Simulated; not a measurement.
Pulling on the Si1–Si2 bond in Si2H6 (SMILES [SiH3][SiH3]) (multiplicity 1 held, fragments rigid). Energies count from the point at 2.344 Å.
Geometry at that point (charge 0, multiplicity 1):
```xyz
8

Si    -1.16819     0.09529    -0.01499
Si     1.16819    -0.09529     0.01499
H     -1.74824    -0.84295    -1.00658
H     -1.56708     1.47655    -0.37970
H     -1.72749    -0.22224     1.32155
H      1.56708    -1.47655     0.37970
H      1.74824     0.84295     1.00658
H      1.72749     0.22224    -1.32155
```

Restricted levels (R-, RO-) in cc, def2 and unpolarised 6-31G sets keep to the state of the molecule at rest. Unrestricted levels (U-) break spin symmetry where that is lower. Active spaces are followed from a long bond inwards. Levels need not reach the same state.

Cores are frozen in the correlated methods.

Programs: an electronic-structure code (Gaussian orbitals). Values without a source in brackets are computed.

Energies in kcal/mol.

| R (Å) | R-PBE/cc-pV(T+d)Z | U-wB97X-V/cc-pV(T+d)Z | U-CCSD/cc-pV(T+d)Z | CASSCF(2,2)/cc-pV(T+d)Z | FIC-MRCISD+Q on CASSCF(2,2)/cc-pV(T+d)Z |
|---|---|---|---|---|---|
| 1.875 | 48.8 | 50.7 | 52.9 | 56.8 | 52.8 |
| 2.110 | 8.9 | 9.1 | 9.8 | 11.2 | 9.9 |
| 2.344 | 0.0 | 0.0 | 0.0 | 0.0 | 0.0 |
| 2.579 | 4.6 | 5.6 | 5.2 | 2.7 | 5.0 |
| 2.813 | 14.8 | 17.4 | 16.5 | 11.8 | 16.1 |
| 3.165 | 32.4 | 38.5 | 36.3 | 28.4 | 35.0 |
| 3.516 | 48.6 | 58.6 | 54.9 | 42.8 | 51.3 |
| 4.103 | 68.9 | 75.0 | 71.4 | 57.5 | 68.1 |
| 4.689 | 81.6 | 79.9 | 75.0 | 63.0 | 74.5 |
| 5.392 | 90.0 | 81.5 | 75.8 | 64.7 | 76.5 |
| 6.330 | 94.9 | 81.9 | 76.0 | 65.0 | 77.0 |
| 7.502 | 96.8 | 81.9 | 76.1 | 65.1 | 77.1 |

Doubts at one or more of the structures used: a restricted determinant that unrestricted orbitals would lower (R-PBE/cc-pV(T+d)Z); a spin-contaminated determinant (U-wB97X-V/cc-pV(T+d)Z, U-CCSD/cc-pV(T+d)Z); T1 above 0.05 (U-CCSD/cc-pV(T+d)Z).

The program is a quantum-chemistry and plane-wave code.
